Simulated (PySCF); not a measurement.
Computed with PBE-D3(BJ)/def2-TZVP // PBE0-D3(BJ)/def2-TZVP run with PySCF 2.14.0. All species are isolated molecules in the gas phase. One relaxed conformer stands for a flexible species; it need not be the lowest. 

Reference species (SMILES): `CN(C)C` (neutral, multiplicity 1).

HOMO–LUMO gap: 5.18 eV

Changed species: `CCCN`.

Task: Predict the effect on the HOMO–LUMO gap.

Result: the HOMO–LUMO gap goes up by 0.40 eV, to 5.58 eV.
